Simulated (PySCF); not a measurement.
# Does the structure fit the spectrum?

A compound C4H4F2 gives the data below (simulated from a calculation) and was assigned the structure `C#CCC(F)F`.

13C{1H} NMR (computed): δ 152.0 (C, dd, J = 503.8, 15.8 Hz), 82.8 (CH2, d, J = 233.6 Hz), 81.2 (C, dd, J = 28.6, 19.6 Hz), 23.9 (CH2, dd, J = 14.3, 9.8 Hz).

1H NMR (300 MHz, computed): δ 5.64 (m, 2H), 1.99 (ddd, J = 4.9, 2.6, 1.4 Hz, 2H).

How the numbers were obtained: NMR shieldings at PBE0/pcSseg-1/GIAO, couplings computed with B3LYP/pcJ-1 (spin–dipole term only in couplings to heteroatoms), geometry: GFN2-xTB, in PySCF 2.14 (averaged over atoms made equivalent by symmetry, fast rotation or ring inversion, no solvent model, one conformer, non-relativistic Hamiltonian).

Referencing at the same level of theory: TMS for 1H (σref 31.72), 13C (σref 186.93).

(1) Compare with the shifts computed for the proposed structure, pairing carbons in order of shift.

(2) Which isomer fits?

Results:

(1) Mapped SMILES: `[CH:1]#[C:2][CH2:3][CH:4]([F:5])[F:6]`. Each H is labelled by its parent atom.

```
atom  computed for proposal  given list  difference
  C4                  122.7       152.0       -29.3
  C2                   81.4        82.8        -1.4
  C1                   79.2        81.2        -2.0
  C3                   28.7        23.9        +4.8
```

The rms difference is 14.9 ppm and the largest -29.3 ppm at C4 (sp3 CH bonded to 2 F). The carbon types in order of shift don't match either: CH, C, CH, CH2 for the proposal against C, CH2, C, CH2 in the data. The proposal doesn't fit.

(2) SMILES FCC1=C(F)C1.

Carbon types of the structure: 2 × C, 2 × CH2, which accounts for all hydrogens. δC 152.0, 81.2: fully substituted alkene carbon. δC 82.8: allylic sp3 CH2 bonded to F; the inductive effect lowers its shielding. δC 23.9: three-membered-ring carbon; carbons of three-membered rings are unusually shielded. δH 5.64: hydrogen on an allylic sp3 CH2 bonded to F; its carbon carries F, an electronegative neighbour.

Other isomers checked: C#CC(C)(F)F (rms 17.2 ppm).

This is the structure that produced the data.

Common functionals overestimate the size of one-bond C–F couplings by tens of Hz; these are unscaled. Multiplet labels drop couplings under 1 Hz and merge nearly equal ones. Shifts are as computed. Against solution values, carbons near 30 ppm lie about +3 ppm off and those near 130 ppm about +5 ppm. Of 1211 compounds with measured shifts, 218 miss one by over three times the rms of a fit or turn the order of signals round; such compounds aren't used in these exercises.

Wall times with 10 atoms in the input: PBE0/pcSseg-1 NMR shielding (3 runs), 7.6 to 43 s each; B3LYP/pcJ-1 indirect spin-spin coupling, 54 s. They ran on one thread of Intel Xeon at 2.5 GHz (where recorded). The times give a sense of scale, and aren't a controlled comparison. Some hosts were shared with other jobs.
